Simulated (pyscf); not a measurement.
H₂O + H₂N–Si(F)(F)–F → HO–Si(F)(F)–F + NH₃, a four-centre exchange (singlet surface; H–O, N–Si broken, O–Si, H–N formed). Optimised with ωB97X-D3(BJ)/def2-SVP in PySCF. Energies in kcal/mol from the separated reactants.

Small-basis levels: PySCF, no dispersion term, spherical d functions. AM1 to PM7: differences of heats of formation from MOPAC, which are fitted to 298 K values and so differ in kind from electronic energies by zero-point and thermal terms. GFN2-xTB: tblite. Cost: rough CPU time at the saddle relative to B3LYP/6-31G*, from one job on a shared machine.

```json
[
 {"level": "HF/STO-3G", "barrier": "16.0", "reaction energy": "-3.9", "cost": "0.04"},
 {"level": "HF/3-21G", "barrier": "?", "reaction energy": "-4.0", "cost": "0.06"},
 {"level": "MP2/6-31G*", "barrier": "11.8", "reaction energy": "-11.2", "cost": "0.1"},
 {"level": "PBE/6-31G*", "barrier": "2.3", "reaction energy": "-11.5", "cost": "2"},
 {"level": "B3LYP/STO-3G", "barrier": "?", "reaction energy": "-6.9", "cost": "0.6"},
 {"level": "B3LYP/3-21G", "barrier": "-18.4", "reaction energy": "-5.9", "cost": "0.7"},
 {"level": "B3LYP/LANL2DZ", "barrier": "3.0", "reaction energy": "+3.1", "cost": "0.7"},
 {"level": "PBE/def2-SVP", "barrier": "0.3", "reaction energy": "-9.0", "cost": "2"},
 {"level": "B3LYP/def2-SVP", "barrier": "7.4", "reaction energy": "-9.4", "cost": "1"},
  {"level": "GFN2-xTB", "barrier": "17.3", "reaction energy": "-13.0", "cost": "–"},
  {"level": "PM3", "barrier": "26.3", "reaction energy": "-15.0", "cost": "–"},
  {"level": "PM7", "barrier": "19.7", "reaction energy": "-5.6", "cost": "–"},
 {"level": "ωB97M-D3(BJ)/def2-TZVP", "barrier": "?", "reaction energy": "-9.7", "cost": "–"}
]
```

**Question.** What belongs in the gaps?

**Answer.** 
- HF/3-21G, barrier: -1.3
- B3LYP/STO-3G, barrier: -15.8
- ωB97M-D3(BJ)/def2-TZVP, barrier: 14.8

Against the last row the barrier runs from -33.2 (B3LYP/3-21G) to +11.5 kcal/mol (PM3). At HF/3-21G, B3LYP/STO-3G, B3LYP/3-21G and, barely, B3LYP/LANL2DZ this geometry lies under the separated species of one side or, at B3LYP/STO-3G and B3LYP/3-21G, of both, so the entry may be no barrier of that level: it is a single point on another level's saddle. ωB97M-D3(BJ)/def2-TZVP has limits of its own. On the reactant side the descent ends in a complex, 7.0 kcal/mol under the separated species and 21.5 kcal/mol under the saddle at ωB97X-D3(BJ)/def2-TZVP. On the product side the descent ends in an adduct with a N–Si contact, 12.3 kcal/mol under the separated species and 36.0 kcal/mol under the saddle at ωB97X-D3(BJ)/def2-TZVP. What is counted as broken (N–Si) persists as a longer contact in the product adduct; parting that adduct is a step of its own. This is the saddle that the search found; another between the same sides may lie lower.
